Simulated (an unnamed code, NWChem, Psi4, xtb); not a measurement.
## Redistribution: C2H3ClO + CHF3O → C2H4O2 + CClF3

Species: C2H3ClO (acetyl chloride) `CC(=O)Cl`, singlet; CHF3O `OC(F)(F)F`, singlet; C2H4O2 `CC(=O)O`, singlet; CClF3 `FC(F)(F)Cl`, singlet. The partners trade Cl for OH; both sit on C, so the bond types are kept.

Shapes, held fixed at every level: PBE0-D4/def2-TZVP. Flexible molecules stand in one conformer, not always the lowest. Programs: unnamed code, NWChem 7.3.0, Psi4 1.11, xtb 6.7.1. A level may come from different programs for different species; with the same settings they agree closely. The zero-point and thermal change to 298 K, harmonic and unscaled (PBE0-D4/def2-TZVP), is +1.2 kJ/mol.

| level | kind | ΔH(298 K) (kJ/mol) | less CCSD(T)/CBS estimate |
| --- | --- | --- | --- |
| GFN0-xTB | semi-empirical | -7.8 | -19.0 |
| HF/def2-TZVPP | Hartree–Fock | +12.6 | +1.4 |
| B3LYP/6-31G* (spherical functions) | global hybrid | +13.4 | +2.2 |
| B3LYP-D4/def2-TZVPP | global hybrid | +10.6 | -0.6 |
| r2SCAN0-D4/def2-TZVPP | global hybrid | +12.0 | +0.8 |
| wB97M-V/def2-TZVPP | range-separated hybrid | +7.4 | -3.8 |
| MP2/def2-SVP | perturbation theory | +16.8 | +5.6 |
| MP2/def2-TZVPP | perturbation theory | +13.9 | +2.7 |
| CCSD(T)/CBS estimate | coupled cluster or CI | +11.2 | 0.0 |

The highest level, CCSD(T)/CBS estimate, gives ΔH(298 K) = +11.2 kJ/mol; the levels span -7.8 to +16.8. They disagree on the sign: 8 of 9 are positive. The column of differences is taken from that level and isn't an error. No measured value is set beside it here. The CBS estimate extrapolates MP2 from def2-TZVPP and def2-QZVPP and adds CCSD(T) − MP2 in the triple-zeta set, cores frozen.

Run times: PBE0-D4/def2-TZVP vibrational analysis in the unnamed code (4 runs, 5 to 8 atoms), 26 to 60 s each on 2 to 4 threads. The times give a sense of scale. Some hosts were shared with other jobs. The unnamed code was a development build.
